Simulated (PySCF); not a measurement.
Gas-phase reaction: CS + 3 C2H4 → (CH3)2S + C5H6 (cyclopentadiene)

Computed with PySCF and rigid-rotor harmonic-oscillator thermochemistry at 1 bar. † marks an energy on the PBE0/def2-TZVP geometry and frequencies; other levels use their own. MP2 freezes the core. 6-31G* has spherical d functions here. All species are closed-shell singlets. B3LYP is the form with VWN-RPA correlation. MP2 isn't extrapolated to the basis-set limit; its ΔH°(298 K) is -363.3 kJ in def2-SVP and -373.9 kJ in def2-TZVPP. The harmonic model lacks anharmonicity and excited electronic states, which grow with temperature; levels with a mode under 35 cm⁻¹ are left out. Internal rotation in (CH3)2S is treated as a harmonic vibration of one conformer, which makes the entropy rough.

| level | ΔE electronic, kJ | ΔH°(298 K), kJ | ΔS°(298 K), J/K | ΔG°(800 K), kJ |
|---|---|---|---|---|
| B3LYP/6-31G* | -379 | -357 | -311 | -110 |
| BLYP/def2-TZVP† | -290 | -270 | -311 | -22 |
| M06-2X/def2-TZVP† | -386 | -366 | -311 | -118 |
| MP2/def2-TZVPP† | -394 | -374 | -311 | -126 |
| PBE/def2-SVP | -423 | -404 | -310 | -157 |
| PBE/def2-TZVP† | -397 | -377 | -311 | -129 |
| PBE0/def2-QZVP† | -429 | -409 | -311 | -161 |
| r2SCAN/def2-TZVP† | -406 | -386 | -311 | -138 |
| LDA/def2-TZVP† | -530 | -510 | -311 | -262 |
| ωB97X-V/def2-TZVP† | -409 | -389 | -311 | -141 |
ΔH° is lowest at LDA/def2-TZVP† and highest at BLYP/def2-TZVP†. No reference value is set beside these.
